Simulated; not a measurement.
Input file:

```yaml
crystal:
  periodic: [false, false, false]
  atoms:
    - {symbol: Ge, position_ang: [0.000000, -0.075155, 1.197924]}
    - {symbol: Ge, position_ang: [0.000000, 0.049823, -1.205494]}
    - {symbol: H, position_ang: [0.000000, 3.290746, 2.203847]}
    - {symbol: H, position_ang: [0.000000, -1.465105, -1.658241]}
basis:
  gaussian: {orbitals: cc-pVDZ}
magnetization: {spin_polarized: true, initial_magnetization: 2}
correlation: {method: ccsdt_q, electrons: outside_noble_gas}
```

```sh
$ dft run in.yaml --threads 1 --pin off --events-out ev --progress --plain --max-ram 2393MiB
```

Output:

```
1256 factors; integrals over basis functions are off by at most 1.6e-7 eV
mean field evaluation 1: about -112968.8308 eV, gradient 1.0e1 eV
mean field evaluation 2: about -112968.8493 eV, gradient 1.0e1 eV
mean field evaluation 4: about -112971.2566 eV, gradient 3.3e0 eV
mean field evaluation 8: about -112970.8937 eV, gradient 7.9e-1 eV
mean field evaluation 16: about -112973.2614 eV, gradient 2.1e-1 eV
mean field evaluation 32: about -112970.9286 eV, gradient 2.8e-1 eV
mean field evaluation 64: about -112972.8602 eV, gradient 2.6e0 eV
mean field evaluation 96: about -112973.2400 eV, gradient 6.2e-2 eV
mean field evaluation 128: about -112967.3984 eV, gradient 1.5e1 eV
mean field evaluation 160: about -112973.0012 eV, gradient 2.0e-1 eV
...
mean field -112973.33929401 eV, -4151.6936429752 hartree, gradient 9.4e-6 eV, S^2 2.651294; 26 other end points of the search recorded, 0 dependent functions left out
determinant -112973.33929401 eV, -4151.6936429752 hartree, with singles and doubles -112977.73217501 eV, -4151.8550783743 hartree
determinant -112973.30185638 eV, -4151.6922671675 hartree, with singles and doubles -112977.78067240 eV, -4151.8568606206 hartree
determinant -112973.26622327 eV, -4151.6909576751 hartree, with singles and doubles -112977.82364588 eV, -4151.8584398670 hartree
determinant -112973.24034538 eV, -4151.6900066800 hartree, with singles and doubles -112977.52367239 eV, -4151.8474160443 hartree
determinant -112973.18841994 eV, -4151.6880984555 hartree, with singles and doubles -112977.62213198 eV, -4151.8510343676 hartree
determinant -112973.00230218 eV, -4151.6812587540 hartree, with singles and doubles -112977.62992047 eV, -4151.8513205892 hartree
determinant -112972.94152627 eV, -4151.6790252802 hartree, with singles and doubles -112976.96375798 eV, -4151.8268395693 hartree
determinant -112972.78759448 eV, -4151.6733683914 hartree, with singles and doubles -112976.97095950 eV, -4151.8271042203 hartree
determinant -112972.25325403 eV, -4151.6537317421 hartree, with singles and doubles -112976.51159653 eV, -4151.8102229425 hartree
determinant -112970.92995233 eV, -4151.6051013015 hartree, with singles and doubles -112977.01915709 eV, -4151.8288754491 hartree
determinant -112973.33929401 eV, -4151.6936429752 hartree, with singles and doubles -112977.81127960 eV, -4151.8579854143 hartree
determinant -112973.30185638 eV, -4151.6922671675 hartree, with singles and doubles -112977.83286098 eV, -4151.8587785153 hartree
determinant -112973.26622327 eV, -4151.6909576751 hartree, with singles and doubles -112977.85269612 eV, -4151.8595074436 hartree
determinant -112973.24034538 eV, -4151.6900066800 hartree, with singles and doubles -112977.53211392 eV, -4151.8477262647 hartree
determinant -112973.18841994 eV, -4151.6880984555 hartree, with singles and doubles -112977.65398123 eV, -4151.8522048059 hartree
determinant -112973.00230218 eV, -4151.6812587540 hartree, with singles and doubles -112977.66027886 eV, -4151.8524362396 hartree
28 core orbitals not correlated: weight in the atoms' cores, before any rotation towards them, 1.000 or more for the frozen orbitals, at most 0.000 for the correlated occupied ones
reference -112973.26622327 eV, -4151.6909576751 hartree; 6, 4 occupied and 30, 32 virtual orbitals, 1256 factors
second order -3.52066316 eV of doubles, -0.00000000 eV of singles
...
cycle  32  -4.85374312 eV  change    3.3e-6 eV  update   1.6e-5
cycle  33  -4.85373652 eV  change    6.6e-6 eV  update   1.3e-5
cycle  34  -4.85373155 eV  change    5.0e-6 eV  update   1.1e-5
cycle  35  -4.85372629 eV  change    5.3e-6 eV  update   8.5e-6
cycle  36  -4.85371869 eV  change    7.6e-6 eV  update   6.6e-6
cycle  37  -4.85371124 eV  change    7.5e-6 eV  update   4.7e-6
cycle  38  -4.85370796 eV  change    3.3e-6 eV  update   2.9e-6
cycle  39  -4.85370490 eV  change    3.1e-6 eV  update   2.1e-6
cycle  40  -4.85370371 eV  change    1.2e-6 eV  update   1.4e-6
cycle  41  -4.85370301 eV  change    7.0e-7 eV  update   1.0e-6
perturbative correction -0.02351441 eV, -0.0008641386 hartree
Total energy: -112978.14344070 eV, -4151.8701921095 hartree
```

The determinant lies 0.07 eV above the lowest one of its kind in the log. Its ⟨S²⟩ is 2.37 against 2.00 for a pure state. The T1 diagnostic is 0.084.

Ran on 1 thread of Intel Xeon Platinum 8259CL, shared host: 3.4 min wall, 0.33 GiB peak host memory.
